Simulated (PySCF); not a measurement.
acetic acid (C2H4O2), SMILES CC(=O)O. Atoms are numbered in the order given.

```xyz
8

C      0.1104     1.3881     0.0000
C     -0.1217    -0.0928     0.0000
O      1.0340    -0.7765     0.0000
O     -1.1928    -0.6378     0.0000
H     -0.8514     1.9116     0.0000
H      0.6983     1.6735     0.8846
H      0.6983     1.6735    -0.8846
H      0.7927    -1.7156     0.0000
```

Coordinates come from a PBE0-D3(BJ)/def2-SVP optimisation. One conformer was computed; it need not be the lowest.

Two levels are set side by side: PBE/pcSseg-1 (PySCF) and PBE0/pcSseg-1 (PySCF). GIAO shifts against H2O (¹⁷O), TMS (¹H), TMS (¹³C) at the same level; non-relativistic, no solvent, atoms listed together averaged. Differences are taken from unrounded values.

```tsv
quantity	PBE0
δ(¹³C) of C1 (ppm)	22.0
δ(¹³C) of C2 (ppm)	175.3
δ(¹⁷O) of O3 (ppm)	214.8
δ(¹⁷O) of O4 (ppm)	453.8
δ(¹H) of H8 (ppm)	5.84
```

Task: What does PBE give, and how far is it from PBE0? (An estimate is asked for; the answer gives what the named calculation found.)

Result: 
```json
[
 {"quantity": "δ(¹³C) of C1 (ppm)", "PBE": "21.2", "PBE minus PBE0": "-0.8"},
 {"quantity": "δ(¹³C) of C2 (ppm)", "PBE": "171.2", "PBE minus PBE0": "-4.0"},
 {"quantity": "δ(¹⁷O) of O3 (ppm)", "PBE": "227.4", "PBE minus PBE0": "12.6"},
 {"quantity": "δ(¹⁷O) of O4 (ppm)", "PBE": "452.0", "PBE minus PBE0": "-1.8"},
 {"quantity": "δ(¹H) of H8 (ppm)", "PBE": "5.67", "PBE minus PBE0": "-0.17"}
]
```

Rough cost on one machine, each run with all the roots and properties that it gave: PBE0 against PBE within a factor of 2.
